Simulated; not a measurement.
A run for the program: U-PBE/cc-pVTZ on CH3F (SMILES CF), a point of a bond scan (R = 1.389 Å).

Input:
```yaml
crystal:
  periodic: [false, false, false]
  atoms:
    - {symbol: C, position_ang: [-0.62647795, 0.09105665, 0.06073865]}
    - {symbol: F, position_ang: [0.74205235, -0.10785503, -0.07194388]}
    - {symbol: H, position_ang: [-0.90565264, -0.06687285, 1.10338236]}
    - {symbol: H, position_ang: [-0.86462950, 1.11200549, -0.24081309]}
    - {symbol: H, position_ang: [-1.14932132, -0.62077725, -0.57950621]}
basis:
  gaussian:
    orbitals: cc-pVTZ
hamiltonian:
  xc: {name: PBE}
magnetization: {spin_polarized: true, initial_magnetization: 0}
```

Output:

```
Functional definition: PBE
[...]
integrals: 0.02 GiB planned
490 factors; their error is unknown
mean field: 0.25 GiB planned
mean field evaluation 1: about -3796.2000 eV, gradient 2.9e1 eV
mean field evaluation 2: about -3793.7341 eV, gradient 3.6e1 eV
mean field evaluation 4: about -3799.7833 eV, gradient 9.0e-1 eV
mean field evaluation 8: about -3799.7679 eV, gradient 2.5e-2 eV
mean field -3799.76789501 eV, -139.6388945663 hartree, gradient 1.4e-5 eV, S^2 0.000000; 0 other end points of the search recorded, 0 dependent functions left out
reference -3799.76791950 eV, -139.6388954664 hartree; 9, 9 occupied and 93, 93 virtual orbitals, 490 factors
Total energy: -3799.76791950 eV, -139.6388954664 hartree
```

The calculation finished and met its thresholds.

Cost: about 2.5 core-seconds (a rough figure).
